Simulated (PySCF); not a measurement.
**BH4−: NMR shifts at several levels of theory**

How much do the NMR shifts of BH4− (`[BH4-]`) depend on the level of theory, and what does each level cost?

The runs use PySCF 2.14.0, with density-fitted response routines of our own; the level of theory stands in each step. All values are computed, except where a source is named. Atoms count from 0, in the outputs and in this text.

## Step 1: The starting structure

5 atoms, charge -1, multiplicity 1; geometry from: PBE0-D3(BJ)/def2-SVP.

Bonds of the start (Å): B0–H1 1.25, B0–H2 1.25, B0–H3 1.25, B0–H4 1.25.

## Step 2: NMR shieldings: PBE0/pcSseg-0

The job: settings as JSON, then the geometry in Å.

```
{"job": {"kind": "nmr", "xc": "PBE0", "basis": "pcSseg-0", "pop": false}, "charge": -1, "multiplicity": 1}
B      0.003479     0.001115    -0.006871
H     -0.797952    -0.835735    -0.482061
H      0.168810    -0.225522     1.213668
H     -0.459399     1.154941    -0.158265
H      1.102302    -0.089099    -0.600840
```

With the program's defaults for keys left out, this is: GIAO PBE0/pcSseg-0 NMR shielding, non-relativistic, gas phase.

The program printed:

```text
coarse grid: 3568 points
cycle   1  E = -27.0929921854  dE = -3.056e-01  |g| = 3.569e-01  |ddm| = 1.580e+00
cycle   2  E = -27.1094752263  dE = -1.648e-02  |g| = 2.996e-01  |ddm| = 9.521e-01
cycle   3  E = -27.1434294878  dE = -3.395e-02  |g| = 5.282e-03  |ddm| = 4.058e-01
cycle   4  E = -27.1434402280  dE = -1.074e-05  |g| = 2.778e-04  |ddm| = 1.068e-02
cycle   5  E = -27.1434402718  dE = -4.381e-08  |g| = 2.421e-05  |ddm| = 1.380e-03
final grid: 32696 points
cycle   6  E = -27.1430771306  dE = -1.062e-06  |g| = 1.363e-03  |ddm| = 7.319e-03
cycle   7  E = -27.1430772547  dE = -1.241e-07  |g| = 1.273e-03  |ddm| = 3.549e-03
cycle   8  E = -27.1430778199  dE = -5.652e-07  |g| = 1.684e-05  |ddm| = 1.472e-03
cycle   9  E = -27.1430778200  dE = -1.326e-10  |g| = 1.442e-06  |ddm| = 5.517e-05
converged SCF energy = -27.1430778200

GIAO shielding tensors (ppm)
atom      isotropic    diamagn.    paramagn.     s11        s22        s33       span
  0 B      152.898     190.108     -37.210    152.897    152.898    152.900      0.003
  1 H       32.312      30.512       1.801     31.225     31.225     34.487      3.263
  2 H       32.312      30.511       1.802     31.225     31.225     34.487      3.262
  3 H       32.312      30.512       1.800     31.225     31.225     34.487      3.263
  4 H       32.313      30.513       1.800     31.225     31.225     34.488      3.262
```

Wall time 0.2 s (1 thread, shared host).

The references, computed at this level on geometries of the same kind, shield at (ppm): 1H TMS 32.83, 11B BF3·OEt2 104.9. Their shielding less the atom's gives the shift. The references are single molecules in the gas phase. Atoms listed in one row are averaged.

```csv
atoms,environment,σ (ppm),δ (ppm)
"H1, H2, H3, H4",hydrogen on a boron,32.31,0.52
B0,boron bonded to 4 H,152.9,-48.0
```

## Step 3: Shielding tensors: PBE0/pcSseg-3

The job: settings as JSON, then the geometry in Å.

```
{"job": {"kind": "nmr", "xc": "PBE0", "basis": "pcSseg-3", "pop": false}, "charge": -1, "multiplicity": 1}
B      0.003479     0.001115    -0.006871
H     -0.797952    -0.835735    -0.482061
H      0.168810    -0.225522     1.213668
H     -0.459399     1.154941    -0.158265
H      1.102302    -0.089099    -0.600840
```

Level: GIAO PBE0/pcSseg-3 NMR shielding, non-relativistic, gas phase.

The program printed:

```text
coarse grid: 3568 points
cycle   1  E = -27.1456938379  dE = -2.828e-01  |g| = 4.068e-01  |ddm| = 1.064e+00
cycle   2  E = -27.1418586425  dE =  3.835e-03  |g| = 4.346e-01  |ddm| = 7.642e-01
cycle   3  E = -27.2179681509  dE = -7.611e-02  |g| = 6.552e-03  |ddm| = 3.951e-01
cycle   4  E = -27.2179831683  dE = -1.502e-05  |g| = 6.305e-04  |ddm| = 1.845e-02
cycle   5  E = -27.2179832949  dE = -1.266e-07  |g| = 6.206e-05  |ddm| = 1.834e-03
final grid: 32696 points
cycle   6  E = -27.2196907526  dE = -7.066e-05  |g| = 2.587e-03  |ddm| = 3.387e-02
cycle   7  E = -27.2196907393  dE =  1.327e-08  |g| = 2.133e-03  |ddm| = 3.477e-03
cycle   8  E = -27.2196922731  dE = -1.534e-06  |g| = 2.877e-04  |ddm| = 1.653e-03
cycle   9  E = -27.2196923037  dE = -3.059e-08  |g| = 1.493e-05  |ddm| = 2.427e-04
cycle  10  E = -27.2196923038  dE = -8.995e-11  |g| = 1.751e-06  |ddm| = 1.730e-05
converged SCF energy = -27.2196923038

GIAO shielding tensors (ppm)
atom      isotropic    diamagn.    paramagn.     s11        s22        s33       span
  0 B      152.069     189.294     -37.225    152.068    152.069    152.071      0.004
  1 H       31.500      29.707       1.792     30.261     30.262     33.976      3.714
  2 H       31.500      29.710       1.790     30.262     30.262     33.976      3.714
  3 H       31.499      29.706       1.794     30.261     30.261     33.975      3.714
  4 H       31.500      29.706       1.794     30.262     30.262     33.976      3.714
```

Wall time 5.5 s (1 thread, shared host).

This run: δ B0 -53.5, H1 -0.33 ppm (means over like atoms).

## Step 4: NMR shieldings: HF/pcSseg-1

The job: settings as JSON, then the geometry in Å.

```
{"job": {"kind": "nmr", "xc": "HF", "basis": "pcSseg-1", "pop": false}, "charge": -1, "multiplicity": 1}
B      0.003479     0.001115    -0.006871
H     -0.797952    -0.835735    -0.482061
H      0.168810    -0.225522     1.213668
H     -0.459399     1.154941    -0.158265
H      1.102302    -0.089099    -0.600840
```

Level: GIAO HF/pcSseg-1 NMR shielding, non-relativistic, gas phase.

The program printed:

```text
final grid: 32696 points
cycle   1  E = -26.9476869160  dE = -3.376e-01  |g| = 2.282e-01  |ddm| = 1.462e+00
cycle   2  E = -26.9695718554  dE = -2.188e-02  |g| = 6.880e-02  |ddm| = 4.361e-01
cycle   3  E = -26.9711798184  dE = -1.608e-03  |g| = 1.493e-02  |ddm| = 8.096e-02
cycle   4  E = -26.9712941699  dE = -1.144e-04  |g| = 1.361e-03  |ddm| = 3.937e-02
cycle   5  E = -26.9712954996  dE = -1.330e-06  |g| = 1.029e-04  |ddm| = 4.263e-03
cycle   6  E = -26.9712955066  dE = -7.039e-09  |g| = 1.170e-05  |ddm| = 3.130e-04
cycle   7  E = -26.9712955068  dE = -1.235e-10  |g| = 2.101e-06  |ddm| = 5.821e-05
converged SCF energy = -26.9712955068

GIAO shielding tensors (ppm)
atom      isotropic    diamagn.    paramagn.     s11        s22        s33       span
  0 B      154.030     182.967     -28.936    154.029    154.030    154.032      0.004
  1 H       31.731      29.836       1.895     30.342     30.342     34.510      4.168
  2 H       31.731      29.834       1.897     30.342     30.342     34.510      4.168
  3 H       31.731      29.836       1.895     30.341     30.341     34.509      4.168
  4 H       31.731      29.838       1.893     30.342     30.342     34.510      4.168
```

Wall time 0.1 s (1 thread, shared host).

In short: δ B0 -38.7, H1 -0.05 ppm (means over like atoms).

## Step 5: Nuclear shieldings: PBE/pcSseg-1

The job: settings as JSON, then the geometry in Å.

```
{"job": {"kind": "nmr", "xc": "PBE", "basis": "pcSseg-1", "pop": false}, "charge": -1, "multiplicity": 1}
B      0.003479     0.001115    -0.006871
H     -0.797952    -0.835735    -0.482061
H      0.168810    -0.225522     1.213668
H     -0.459399     1.154941    -0.158265
H      1.102302    -0.089099    -0.600840
```

With the program's defaults for keys left out, this is: GIAO PBE/pcSseg-1 NMR shielding, non-relativistic, gas phase.

The program printed:

```text
coarse grid: 3568 points
cycle   1  E = -27.0758612773  dE = -2.282e-01  |g| = 4.976e-01  |ddm| = 1.580e+00
cycle   2  E = -26.9958599870  dE =  8.000e-02  |g| = 6.593e-01  |ddm| = 1.594e+00
cycle   3  E = -27.1805395125  dE = -1.847e-01  |g| = 7.712e-03  |ddm| = 9.946e-01
cycle   4  E = -27.1805658277  dE = -2.632e-05  |g| = 1.001e-03  |ddm| = 2.763e-02
cycle   5  E = -27.1805662435  dE = -4.159e-07  |g| = 1.717e-04  |ddm| = 2.254e-03
final grid: 32696 points
cycle   6  E = -27.1889872486  dE = -7.516e-06  |g| = 3.129e-03  |ddm| = 9.934e-03
cycle   7  E = -27.1889843988  dE =  2.850e-06  |g| = 4.143e-03  |ddm| = 7.437e-03
cycle   8  E = -27.1889904472  dE = -6.048e-06  |g| = 1.730e-04  |ddm| = 4.750e-03
cycle   9  E = -27.1889904611  dE = -1.388e-08  |g| = 7.109e-06  |ddm| = 2.462e-04
cycle  10  E = -27.1889904611  dE = -1.692e-11  |g| = 2.236e-06  |ddm| = 1.406e-05
converged SCF energy = -27.1889904611

GIAO shielding tensors (ppm)
atom      isotropic    diamagn.    paramagn.     s11        s22        s33       span
  0 B      149.751     189.424     -39.673    149.750    149.751    149.753      0.003
  1 H       31.519      30.196       1.323     30.414     30.414     33.729      3.315
  2 H       31.519      30.196       1.323     30.414     30.414     33.729      3.315
  3 H       31.519      30.195       1.323     30.413     30.414     33.728      3.315
  4 H       31.519      30.196       1.323     30.414     30.414     33.729      3.315
```

Run time: 0.6 s. Hardware: 1 thread, shared host.

Key values: δ B0 -55.0, H1 -0.32 ppm (means over like atoms).

## Step 6: NMR shieldings: KT2/pcSseg-1

The job: settings as JSON, then the geometry in Å.

```
{"job": {"kind": "nmr", "xc": "KT2", "basis": "pcSseg-1", "pop": false}, "charge": -1, "multiplicity": 1}
B      0.003479     0.001115    -0.006871
H     -0.797952    -0.835735    -0.482061
H      0.168810    -0.225522     1.213668
H     -0.459399     1.154941    -0.158265
H      1.102302    -0.089099    -0.600840
```

Level: GIAO KT2/pcSseg-1 NMR shielding, non-relativistic, gas phase.

The program printed:

```text
coarse grid: 3568 points
cycle   1  E = -27.6368006599  dE = -2.286e-01  |g| = 4.628e-01  |ddm| = 1.566e+00
cycle   2  E = -27.5805306517  dE =  5.627e-02  |g| = 5.992e-01  |ddm| = 1.446e+00
cycle   3  E = -27.7312152739  dE = -1.507e-01  |g| = 5.766e-03  |ddm| = 8.609e-01
cycle   4  E = -27.7312322326  dE = -1.696e-05  |g| = 1.107e-03  |ddm| = 2.446e-02
cycle   5  E = -27.7312326282  dE = -3.956e-07  |g| = 1.995e-04  |ddm| = 1.306e-03
final grid: 32696 points
cycle   6  E = -27.7305064531  dE = -3.110e-06  |g| = 5.560e-03  |ddm| = 1.531e-02
cycle   7  E = -27.7304965877  dE =  9.865e-06  |g| = 7.598e-03  |ddm| = 1.487e-02
cycle   8  E = -27.7305179258  dE = -2.134e-05  |g| = 1.745e-05  |ddm| = 8.638e-03
cycle   9  E = -27.7305179260  dE = -1.271e-10  |g| = 6.376e-06  |ddm| = 4.887e-05
converged SCF energy = -27.7305179260

GIAO shielding tensors (ppm)
atom      isotropic    diamagn.    paramagn.     s11        s22        s33       span
  0 B      152.771     190.777     -38.006    152.769    152.771    152.772      0.003
  1 H       31.552      30.408       1.144     30.393     30.393     33.870      3.477
  2 H       31.552      30.407       1.144     30.393     30.393     33.870      3.477
  3 H       31.552      30.407       1.145     30.393     30.393     33.869      3.477
  4 H       31.552      30.408       1.144     30.393     30.393     33.870      3.477
```

It took 0.6 s on 1 thread, shared host.

This run: δ B0 -52.9, H1 -0.37 ppm (means over like atoms).

## Step 7: NMR shieldings: KT3/pcSseg-1

The job: settings as JSON, then the geometry in Å.

```
{"job": {"kind": "nmr", "xc": "KT3", "basis": "pcSseg-1", "pop": false}, "charge": -1, "multiplicity": 1}
B      0.003479     0.001115    -0.006871
H     -0.797952    -0.835735    -0.482061
H      0.168810    -0.225522     1.213668
H     -0.459399     1.154941    -0.158265
H      1.102302    -0.089099    -0.600840
```

Level: GIAO KT3/pcSseg-1 NMR shielding, non-relativistic, gas phase.

The program printed:

```text
coarse grid: 3568 points
cycle   1  E = -27.6360882964  dE = -2.324e-01  |g| = 4.649e-01  |ddm| = 1.581e+00
cycle   2  E = -27.5755848370  dE =  6.050e-02  |g| = 6.008e-01  |ddm| = 1.519e+00
cycle   3  E = -27.7317090882  dE = -1.561e-01  |g| = 7.578e-03  |ddm| = 9.108e-01
cycle   4  E = -27.7317408003  dE = -3.171e-05  |g| = 1.443e-03  |ddm| = 2.353e-02
cycle   5  E = -27.7317416574  dE = -8.571e-07  |g| = 2.461e-04  |ddm| = 2.935e-03
final grid: 32696 points
cycle   6  E = -27.7320491379  dE = -9.156e-06  |g| = 1.085e-03  |ddm| = 1.698e-02
cycle   7  E = -27.7320491011  dE =  3.674e-08  |g| = 1.070e-03  |ddm| = 2.102e-03
cycle   8  E = -27.7320494916  dE = -3.904e-07  |g| = 1.739e-04  |ddm| = 1.393e-03
cycle   9  E = -27.7320495046  dE = -1.308e-08  |g| = 6.099e-06  |ddm| = 2.388e-04
cycle  10  E = -27.7320495046  dE = -1.231e-11  |g| = 2.473e-06  |ddm| = 1.526e-05
converged SCF energy = -27.7320495046

GIAO shielding tensors (ppm)
atom      isotropic    diamagn.    paramagn.     s11        s22        s33       span
  0 B      150.530     189.800     -39.270    150.529    150.530    150.532      0.003
  1 H       31.690      30.535       1.154     30.613     30.613     33.843      3.230
  2 H       31.690      30.535       1.154     30.613     30.613     33.843      3.230
  3 H       31.689      30.535       1.154     30.612     30.613     33.843      3.230
  4 H       31.690      30.536       1.154     30.613     30.613     33.843      3.230
```

Run time: 0.7 s. Hardware: 1 thread, shared host.

In short: δ B0 -50.0, H1 -0.37 ppm (means over like atoms).

[end of part 1 of 2]
